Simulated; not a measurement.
## C2H6N2, SMILES NC=CN: vertical energies of changing the electron count, step by step

Computed with an electronic-structure code, Python API.

The cells in order, each with its output:

```python
import dft as az
```

```python
BASIS_SET = 'def2-SVP'
FUNCTIONAL = 'pbe0'
```

```python
def total_energy(molecule, charge=0, unpaired=0):
    calc = molecule.calculation().basis(gaussian=BASIS_SET).functional(FUNCTIONAL)
    if charge:
        calc = calc.charge(charge)
    if unpaired:
        calc = calc.spin('collinear', total=unpaired)
    return calc.run(threads=1, backend='cpu').report['free_energy_ev']
```

```python
geometry_ang = [
    ('N', (-0.3606, 0.8919, -1.1659)),
    ('C', (-0.3441, -0.3737, -0.7594)),
    ('C', (0.0909, -0.789, 0.4087)),
    ('N', (0.6369, 0.0253, 1.4433)),
    ('H', (-0.3023, 1.0212, -2.2036)),
    ('H', (0.2706, 1.5317, -0.6885)),
    ('H', (-0.6686, -1.085, -1.4929)),
    ('H', (0.2053, -1.8365, 0.6444)),
    ('H', (0.4056, -0.3814, 2.4052)),
    ('H', (0.1494, 0.9443, 1.4116)),
]
geometry = az.Crystal.molecule()
for symbol, xyz in geometry_ang:
    geometry = geometry.atom(symbol, xyz)
```

```python
# total-energy differences at one geometry
parent = total_energy(geometry, 0, 0)
cation = total_energy(geometry, 1, 1)
print(f'E(N)   = {parent:.5f} eV')
print(f'E(N-1) = {cation:.5f} eV  (1 unpaired)')
print(f'vertical ionisation energy {cation - parent:.3f} eV')
```

    E(N)   = -5140.94560 eV
    E(N-1) = -5133.94533 eV  (1 unpaired)
    vertical ionisation energy 7.000 eV

At this unrelaxed geometry removing an electron costs 7.00 eV.

Caveats:
- Total energies depend on the basis set; only differences at equal settings carry meaning.
- The geometry is a force-field or estimated start, not a minimum of this method, and the basis set is short of its limit. All parts are taken at fixed geometry, without zero-point energy. At an unrelaxed start these energies can be a whole eV from those at the minimum, and a small affinity can change sign.
- The whole script took 6.1 s on 1 thread of Arm Neoverse V2 (shared host), peak memory 0.25 GiB.

(Lines on the test bed's own set-up are left out of the output.)
